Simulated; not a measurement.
**NClO (nitrosyl chloride): revPBE/STO-3G**

What is the energy change on altering one bond length of NClO (nitrosyl chloride) at revPBE/STO-3G? 

The calculation is run with an electronic-structure code.

51 further runs of the same task are left out: 3 that didn't finish, 48 set aside as unsound or not needed.

## (1) The molecule

NClO: 3 atoms, total charge 0, spin state singlet. As SMILES, `O=NCl`. The shape is that of a GFN2-xTB optimisation.

Bond lengths: O1–N2 1.163 Å, N2–Cl3 1.793 Å. Angles: O1–N2–Cl3 115.6°.

## (2) A single-point energy at revPBE/STO-3G

The input, in.yaml:

```yaml
crystal:
  periodic: [false, false, false]
  atoms:
    - {symbol: O, position_ang: [0.995450, -0.326040, 0.512650]}
    - {symbol: "N", position_ang: [0.005860, -0.551390, -0.056070]}
    - {symbol: Cl, position_ang: [-1.001310, 0.877440, -0.456580]}
basis:
  gaussian:
    orbitals: STO-3G
hamiltonian:
  xc: {name: revPBE}
accuracy: high
```

Launch:

```
dft run in.yaml --threads 1 --pin off --max-ram 2610MiB --events-out events.jsonl --progress --plain --runs-dir runs
```

Standard output:

```text
Warning: RAYON_NUM_THREADS=1 ignored (pool sized by the plan → 1); use --threads N
Functional definition: revPBE
  name "revPBE"
  parameter kappa = 1.245
  parameter beta = 0.06672455060314922
  exchange = pbe_x(kappa = kappa, mu = beta*pi^2/3)
  correlation = pbe_c(beta = beta)
328 factors; integrals over basis functions are off by at most 3.2e-8 eV
mean field evaluation 1: about -15868.4509 eV, gradient 1.8e1 eV
mean field evaluation 2: about -15819.5190 eV, gradient 9.4e1 eV
mean field evaluation 4: about -15870.3044 eV, gradient 8.4e0 eV
mean field evaluation 8: about -15870.4383 eV, gradient 1.4e-1 eV
mean field evaluation 16: about -15870.4383 eV, gradient 2.9e-6 eV
mean field -15870.43832781 eV, -583.2278511774 hartree, gradient 9.6e-8 eV, S^2 0.000000; 0 other end points of the search recorded, 0 dependent functions left out
reference -15870.43832914 eV, -583.2278512266 hartree; 16, 16 occupied and 3, 3 virtual orbitals, 328 factors
Total energy: -15870.43832914 eV, -583.2278512266 hartree
```

Wall time 0.85 s (1 thread of Arm Neoverse V1, shared host).

## (3) The distorted shape, same level

The input, input.yaml:

```yaml
crystal:
  periodic: [false, false, false]
  atoms:
    - symbol: O
      position_ang: [1.247257, -0.683268, 0.612783]
    - symbol: N
      position_ang: [0.257667, -0.908618, 0.044063]
    - symbol: Cl
      position_ang: [-1.001310, 0.877440, -0.456580]
basis:
  gaussian: {orbitals: STO-3G}
total_charge: 0
hamiltonian: {xc: {name: revPBE}}
accuracy: high
```

Launch:

```
dft run input.yaml --threads 1 --pin off --max-ram 2610MiB --events-out events.jsonl --progress --plain --runs-dir runs
```

Standard output:

```text
Warning: RAYON_NUM_THREADS=1 ignored (pool sized by the plan → 1); use --threads N
[... 6 set-up lines as earlier in the session ...]
316 factors; integrals over basis functions are off by at most 3.2e-8 eV
mean field evaluation 1: about -15865.0356 eV, gradient 2.5e1 eV
mean field evaluation 2: about -15768.8237 eV, gradient 7.8e1 eV
mean field evaluation 4: about -15868.2953 eV, gradient 2.5e1 eV
mean field evaluation 8: about -15868.3701 eV, gradient 2.5e1 eV
mean field evaluation 16: about -15870.7372 eV, gradient 2.6e-6 eV
mean field evaluation 32: about -15862.3875 eV, gradient 6.9e0 eV
mean field -15870.73720817 eV, -583.2388348281 hartree, gradient 2.2e-8 eV, S^2 0.000000; 3 other end points of the search recorded, 0 dependent functions left out
reference -15870.73720959 eV, -583.2388348803 hartree; 16, 16 occupied and 3, 3 virtual orbitals, 316 factors
Total energy: -15870.73720959 eV, -583.2388348803 hartree
```

It took 1.6 s on 1 thread of Arm Neoverse V1, shared host.

## (4) Outcome

At revPBE/STO-3G:

| quantity | value |
| --- | --- |
| first shape: total energy | -583.22785 Eh |
| distorted shape: total energy | -583.23883 Eh |
| energy change with the N2–Cl3 bond stretched from 1.793 to 2.242 Å | -0.299 eV |

**Reading.** With the N2–Cl3 bond stretched from 1.793 to 2.242 Å the energy falls by 0.30 eV (28.8 kJ/mol). The first shape isn't relaxed at this level, so the change isn't measured from a minimum. The minimal basis adds a large error of its own.
